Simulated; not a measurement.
This script for the energy of protonation at one site of C₂H₂N (charge -1), SMILES [CH2-]C#N with the Python package of the program (0.2.0) holds a mistake.

`pa.py`
```python
"""Adding a proton to C2H2N(-)."""

import dft as az
import numpy as np

BASIS_SET = "cc-pVDZ"
XC = "pbe0"
CHARGE = -1
FMAX = 0.01

mol = (
    az.Crystal.molecule()
    .atom("C", (-0.5815, 0.0084, 0.0105))
    .atom("C", (0.8294, -0.012, -0.015))
    .atom("N", (1.9877, -0.0287, -0.0359))
    .atom("H", (-1.1045, 0.9544, 0.0061))
    .atom("H", (-1.1311, -0.922, 0.0343))
)

calculation = (
    mol.calculation()
    .basis(gaussian=BASIS_SET)
    .functional(XC)
    .charge(CHARGE)
    .spin("collinear", total=1)
)
symbols = [site.symbol for site in mol.cartesian_sites]
start = np.array([site.position_ang for site in mol.cartesian_sites], dtype=float)
data = calculation.relax(force_tolerance=0.01, max_steps=30).run().report
end = np.array(data["positions_ang"])

# start the new hydrogen opposite the existing bonds
away = sum((end[2] - end[j]) / np.linalg.norm(end[2] - end[j]) for j in [1]) + np.array([0.15, 0.1, -0.2])
proton = end[2] + 1.0 * away / np.linalg.norm(away)
acid = az.Crystal.molecule()
for symbol, place in zip(symbols, end):
    acid = acid.atom(symbol, place.tolist())
acid = acid.atom("H", proton.tolist())
protonated = (
    acid.calculation()
    .basis(gaussian=BASIS_SET)
    .functional(XC)
    .spin("collinear", total=1)
    .relax(force_tolerance=FMAX, max_steps=80)
)
after = protonated.run().report
xyz = np.array(after["positions_ang"])
reach = np.linalg.norm(xyz[:-1] - xyz[-1], axis=1)
print(f"base {data['free_energy_ev']:.5f} eV, protonated {after['free_energy_ev']:.5f} eV")
print(f"the proton ends {reach.min():.3f} A from {symbols[reach.argmin()]}{reach.argmin()}")
print(f"electronic proton affinity {23.060548 * (data['free_energy_ev'] - after['free_energy_ev']):.1f} kcal/mol")
```

Running `python pa.py` prints:
```text
Traceback (most recent call last):
  File "pa.py", line 29, in <module>
    data = calculation.relax(force_tolerance=0.01, max_steps=30).run().report
           ~~~~~~~~~~~~~~~~~~~~~~~~~~~~~~~~~~~~~~~~~~~~~~~~~~~~~~~~~^^
  ...
dft.GaussianBasisError: a molecule whose nuclei and cores have a total charge of 21 cannot have a net charge of -1 together with 1 unpaired electrons
```
(Library frames cut from the traceback.)

Why does it end like this?

The fault: the count of unpaired electrons doesn't fit the count of electrons. The change:

Script `pa.py`:
```python
"""Adding a proton to C2H2N(-)."""

import dft as az
import numpy as np

BASIS_SET = "cc-pVDZ"
XC = "pbe0"
CHARGE = -1
FMAX = 0.01

mol = (
    az.Crystal.molecule()
    .atom("C", (-0.5815, 0.0084, 0.0105))
    .atom("C", (0.8294, -0.012, -0.015))
    .atom("N", (1.9877, -0.0287, -0.0359))
    .atom("H", (-1.1045, 0.9544, 0.0061))
    .atom("H", (-1.1311, -0.922, 0.0343))
)

calculation = (
    mol.calculation()
    .basis(gaussian=BASIS_SET)
    .functional(XC)
    .charge(CHARGE)
)
symbols = [site.symbol for site in mol.cartesian_sites]
start = np.array([site.position_ang for site in mol.cartesian_sites], dtype=float)
data = calculation.relax(force_tolerance=0.01).run().report
end = np.array(data["positions_ang"])

# start the new hydrogen opposite the existing bonds
away = sum((end[2] - end[j]) / np.linalg.norm(end[2] - end[j]) for j in [1]) + np.array([0.15, 0.1, -0.2])
proton = end[2] + 1.0 * away / np.linalg.norm(away)
acid = az.Crystal.molecule()
for symbol, place in zip(symbols, end):
    acid = acid.atom(symbol, place.tolist())
acid = acid.atom("H", proton.tolist())
protonated = (
    acid.calculation()
    .basis(gaussian=BASIS_SET)
    .functional(XC)
    .relax(force_tolerance=FMAX, max_steps=80)
)
after = protonated.run().report
xyz = np.array(after["positions_ang"])
reach = np.linalg.norm(xyz[:-1] - xyz[-1], axis=1)
print(f"base {data['free_energy_ev']:.5f} eV, protonated {after['free_energy_ev']:.5f} eV")
print(f"the proton ends {reach.min():.3f} A from {symbols[reach.argmin()]}{reach.argmin()}")
print(f"electronic proton affinity {23.060548 * (data['free_energy_ev'] - after['free_energy_ev']):.1f} kcal/mol")
```

With that change:

```console
$ python pa.py
base -3591.26824 eV, protonated -3607.17074 eV
the proton ends 1.026 A from N2
electronic proton affinity 366.7 kcal/mol
```

What to keep in mind:
- Total energies depend on the basis set; only differences at equal settings carry meaning.
- The proton is put on one chosen atom, which needn't be the most basic site, so the molecule's proton affinity can be higher; the ends are stationary points, not checked by frequencies, and zero-point and thermal terms count only where printed.
- Anions want diffuse functions, which this basis lacks.
- Finished in 19 s on 1 thread of Intel(R) Xeon(R) 6975P-C (Granite Rapids), on a shared host, peak memory 0.18 GiB.

(Lines on the test bed's own set-up are left out of the output.)
